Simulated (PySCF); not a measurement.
# singlet BN: levels of theory compared

We compute a comparison of 4 runs (PBE/STO-3G, PBE0/STO-3G, CCSDT(Q)/STO-3G, CCSDT/STO-3G) of singlet BN. 

The calculation is run with PySCF 2.14.0.

### Step 1. The structure to begin with

BN has 2 atoms, charge 0, and is taken as a singlet. As SMILES of the parent species, `B#N`. The shape is that of a PBE0-D4/def2-TZVP optimisation. That shape belongs to the parent species and isn't relaxed for this state.

Bond lengths: B1–N2 1.315 Å.

### Step 2. A single-point energy at PBE/STO-3G (run 1)

The input, run.py:

```python
from pyscf import gto, dft

mol = gto.M(
    atom='''
B      0.000000     0.000000    -0.044446
N      0.000000     0.000000     2.441432
''',
    charge=0,
    verbose=3,
    unit='bohr',
    max_memory=1860,
    basis='sto-3g',
)

mf = dft.RKS(mol, xc='pbe')
mf.conv_tol = 1e-10
mf.grids.level = 5
mf.kernel()
if not mf.converged:
    mf = mf.newton().run(mf.mo_coeff, mf.mo_occ)

e_final = mf.e_tot
print('E = %.10f Eh' % e_final)
```

The run is started by

```console
$ OMP_NUM_THREADS=1 python run.py
```

Log:

```text
converged SCF energy = -78.2540709989996
E = -78.2540709990 Eh
```

It took 1.1 s on 1 thread of Arm Neoverse V2, shared host; peak memory 0.14 GiB.

### Step 3. The energy at PBE0/STO-3G (run 2)

The input, calc.py:

```python
from pyscf import gto, dft

mol = gto.Mole()
mol.atom = '''
B        0.000000       0.000000      -0.023520
N        0.000000       0.000000       1.291950
'''
mol.verbose = 4
mol.max_memory = 1860
mol.basis = 'sto-3g'
mol.spin = 0
mol.build()

ks = dft.RKS(mol, xc='pbe0')
ks.conv_tol = 1e-10
ks.grids.level = 5
ks.kernel()
if not ks.converged:
    ks = ks.newton().run(ks.mo_coeff, ks.mo_occ)

e_tot = ks.e_tot
print('Final energy', e_tot)
```

The run is started by

```console
$ OMP_NUM_THREADS=1 python calc.py
```

Log:

```text
PySCF version 2.14.0

[INPUT] num. atoms = 2
[INPUT] num. electrons = 12
[INPUT] charge = 0
[INPUT] spin (= nelec alpha-beta = 2S) = 0
[INPUT] symmetry False subgroup None
[INPUT] Mole.unit = angstrom
[INPUT] Symbol           X                Y                Z      unit          X                Y                Z       unit  Magmom
[INPUT]  1 B      0.000000000000   0.000000000000  -0.023520000000 AA    0.000000000000   0.000000000000  -0.044446358450 Bohr   0.0
[INPUT]  2 N      0.000000000000   0.000000000000   1.291950000000 AA    0.000000000000   0.000000000000   2.441431666632 Bohr   0.0

nuclear repulsion = 14.0795323209195
number of shells = 6
number of NR pGTOs = 30
number of NR cGTOs = 10
basis = sto-3g
ecp = {}

[... 52 lines left out ...]
converged SCF energy = -78.2413234617296
Final energy -78.24132346172959
```

Wall time 1.1 s (1 thread of Arm Neoverse V2, shared host); peak memory 0.14 GiB.

Run 3 isn't shown in full; the table further down has it.

### Step 4. A single-point energy at CCSDT/STO-3G (run 4)

The input, calc.py:

```python
from pyscf import gto, cc

mol = gto.M(
    atom=[
    ('B', (-0.000000, -0.000000, -0.023520)),
    ('N', (0.000000, 0.000000, 1.291950)),
],
    basis='sto-3g',
    verbose=4,
    max_memory=1860,
)

myscf = mol.RHF()
myscf.conv_tol = 1e-10
myscf.kernel()
if not myscf.converged:
    myscf = myscf.newton().run(myscf.mo_coeff, myscf.mo_occ)

mycc = cc.CCSDT(myscf, frozen=2)
mycc.kernel()
e_tot = mycc.e_tot
print('E(%s) = %.9f' % ('CCSDT', e_tot))
```

The run is started by

```console
$ OMP_NUM_THREADS=1 python calc.py
```

Log:

```text
PySCF version 2.14.0

[INPUT] num. atoms = 2
[INPUT] num. electrons = 12
[INPUT] charge = 0
[INPUT] spin (= nelec alpha-beta = 2S) = 0
[INPUT] symmetry False subgroup None
[INPUT] Mole.unit = angstrom
[INPUT] Symbol           X                Y                Z      unit          X                Y                Z       unit  Magmom
[INPUT]  1 B      0.000000000000   0.000000000000  -0.023520000000 AA    0.000000000000   0.000000000000  -0.044446358450 Bohr   0.0
[INPUT]  2 N      0.000000000000   0.000000000000   1.291950000000 AA    0.000000000000   0.000000000000   2.441431666632 Bohr   0.0

nuclear repulsion = 14.0795323209195
number of shells = 6
number of NR pGTOs = 30
number of NR cGTOs = 10
basis = sto-3g
ecp = {}

[... 41 lines left out ...]
converged SCF energy = -77.8361070836529
[... 16 lines left out ...]
WARN: A large `blksize` is being used, which may cause large memory consumption
[... 3 lines left out ...]
WARN: A large `blksize_oovv` is being used, which may cause large memory consumption
[... 3 lines left out ...]
WARN: A large `blksize_oooo` is being used, which may cause large memory consumption
[... 13 lines left out ...]
Init t2, MP2 energy = -78.061033274389  E_corr(MP2) -0.224926190737
[... 20 lines left out ...]
RCCSDT converged
[... 3 lines left out ...]
E(CCSDT) = -78.073306554
```

Wall time 0.72 s (1 thread of Arm Neoverse V2, shared host); peak memory 0.11 GiB.

### Step 5. All runs side by side

```csv
run,level,integration grid,frozen core orbitals,energy (Eh),dipole moment (D) of the reference,HOMO energy (eV),LUMO energy (eV),wall time
1,PBE/STO-3G,5,–,-78.254071,2.23,-4.55,-4.10,1.1 s
2,PBE0/STO-3G,5,–,-78.241323,2.48,-5.88,-3.01,1.1 s
3,CCSDT(Q)/STO-3G,–,2,-78.073102,3.12,-8.79,1.58,0.68 s
4,CCSDT/STO-3G,–,2,-78.073307,3.12,-8.79,1.58,0.72 s
```

### Step 6. Summary of results

| quantity | value |
| --- | --- |
| run 4: total energy | -78.07331 Eh |
| run 4: dipole moment (Hartree–Fock density) | 3.12 D |
| run 4: HOMO energy (Hartree–Fock orbitals) | -8.79 eV |
| run 4: LUMO energy (Hartree–Fock orbitals) | 1.58 eV |
| run 4: HOMO–LUMO gap (Hartree–Fock orbitals) | 10.37 eV |
| run 4: correlation energy (2 core orbitals frozen) | -237.2 mEh |
| run 4: T1 diagnostic | 0.059 |

What this shows: Totals of different functionals can't be ranked against each other. In runs 3, 4 the T1 diagnostic is large, so a single reference may not serve. In runs 1, 2, 3, 4 the basis is minimal, so dipoles, gaps and forces are rough. All runs together took 3.6 s, the longest 1.1 s.
